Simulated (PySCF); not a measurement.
Geometries of 2 isomers of C4H6O2, from PBE0-D3(BJ)/def2-SVP geometry optimisation, gas phase (PySCF). One conformer each, no zero-point energy, no frequencies.

Question: Which is lower in electronic energy at this level?
A.
```xyz
12
angstrom
C      2.011    0.280   -0.235
C      0.539    0.385   -0.048
C     -0.306   -0.653    0.010
C     -1.762   -0.522    0.194
O     -2.522   -1.458    0.252
O     -2.187    0.750    0.294
H      2.543    0.731    0.619
H      2.342   -0.762   -0.342
H      2.330    0.844   -1.127
H      0.117    1.392    0.049
H      0.041   -1.686   -0.079
H     -3.147    0.699    0.413
```
B.
```xyz
12
angstrom
O      1.816   -0.079   -1.735
C      1.170    0.091   -0.734
O      1.697    0.643    0.375
C     -0.256   -0.274   -0.578
C     -1.169    0.568    0.282
C     -0.768   -0.784    0.749
H      2.623    0.837    0.165
H     -0.665   -0.710   -1.491
H     -2.186    0.719   -0.087
H     -0.721    1.433    0.777
H     -0.043   -0.849    1.564
H     -1.499   -1.595    0.712
```

Answer: A. That is trans-2-butenoic acid (`C/C=C/C(=O)O`), 3.0 kcal/mol below the other.

```tsv
SMILES	atoms numbered as above	E (Eh)	relative (kcal/mol)	relative (kJ/mol)	dipole (D)
C/C=C/C(=O)O	[CH3:1]/[CH:2]=[CH:3]/[C:4](=[O:5])[OH:6]	-305.92339	0.0	0.0	2.67
O=C(O)C1CC1	[O:1]=[C:2]([OH:3])[CH:4]1[CH2:5][CH2:6]1	-305.91855	3.0	12.7	2.00
```

As drawn, the lower has a C=C bond outside aromatic rings, which the higher lacks; the higher has a three-membered ring, which the lower lacks.

Of two timed runs behind this (PBE0-D3(BJ)/def2-SVP geometry optimisation; inputs of 12 atoms), the shorter took 38 s of wall time and the longer 60 s, on one thread (processor not recorded).
